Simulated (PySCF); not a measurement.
Molfile (atoms numbered from 1):
```
C3H4S2
     RDKit          3D

  9  8  0  0  0  0  0  0  0  0999 V2000
   -1.4069   -0.1151    0.0115 C   0  0  0  0  0  0  0  0  0  0  0  0
   -0.4342    1.0470   -0.9601 S   0  0  0  0  0  0  0  0  0  0  0  0
    1.2021    0.6285   -0.4617 C   0  0  0  0  0  0  0  0  0  0  0  0
    1.5599   -0.3268    0.3685 C   0  0  0  0  0  0  0  0  0  0  0  0
    1.9774   -1.4643    1.3572 S   0  0  0  0  0  0  0  0  0  0  0  0
   -1.1684   -1.1557   -0.2524 H   0  0  0  0  0  0  0  0  0  0  0  0
   -2.4575    0.0867   -0.2369 H   0  0  0  0  0  0  0  0  0  0  0  0
   -1.2538    0.0418    1.0892 H   0  0  0  0  0  0  0  0  0  0  0  0
    1.9820    1.2557   -0.9078 H   0  0  0  0  0  0  0  0  0  0  0  0
  1  2  1  0
  2  3  1  0
  3  4  2  0
  4  5  2  0
  1  6  1  0
  1  7  1  0
  1  8  1  0
  3  9  1  0
M  END
```

Theoretical values (PySCF): structure optimised with PBE0-D3(BJ)/def2-SVP, shieldings: GIAO KT3/pcSseg-2. One conformer, fast rotation and ring inversion assumed for equivalent nuclei, relativity neglected, no solvent model.

References, each an isolated molecule treated in the same way: 13C (σref 181.31), 1H (σref 31.35) vs TMS; 33S (σref 525.97) against CS2.

```csv
atoms,nucleus,count,δ (ppm)
S5,33S,1,480
S2,33S,1,-82
C4,13C,1,292.3
H9,1H,1,5.70
C1,13C,1,?
H6/H7/H8,1H,3,2.11
C3,13C,1,?
```

**Question.** Estimate the values marked ?.

**Answer.** 
- C3: 78.9 ppm, alkene CH
- C1: 18.3 ppm, methyl carbon bonded to S

Shifts are as computed, not scaled to solution data. Of 1211 compounds with measured shifts, 218 miss one by over three times the rms of a fit or turn the order of signals round; such compounds aren't used in these exercises.

Time and hardware: the KT3/pcSseg-2 NMR shielding run behind this (9 atoms in its input) took 34 s of wall time on one thread (processor not recorded).
